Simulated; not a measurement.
Spectroscopic constants of CN, multiplicity 2 (the spin of the measured ground state). The T1 diagnostic near the minimum is 0.088, so single-reference values are doubtful.

D_e counts from the fitted minimum to each atom's lowest state at the same level, without counterpoise.

Programs: an electronic-structure code.

| level | bond energy D_e (eV) |
|---|---|
| SVWN5/def2-TZVPP | 9.497 |
| PBE/def2-TZVPP | 8.555 |
| r2SCAN/def2-TZVPP | 7.721 |
| B97M-V/def2-TZVPP | 7.680 |
| B3LYP/def2-TZVPP | 7.770 |
| PBE0/def2-TZVPP | 7.742 |
| BHLYP/def2-TZVPP | [?] |
| CAM-B3LYP/def2-TZVPP | 7.636 |
| wB97X-V/def2-TZVPP | 7.591 |

### Question
What belongs in the gaps?

### Answer

- BHLYP/def2-TZVPP, bond energy D_e (eV): 6.836
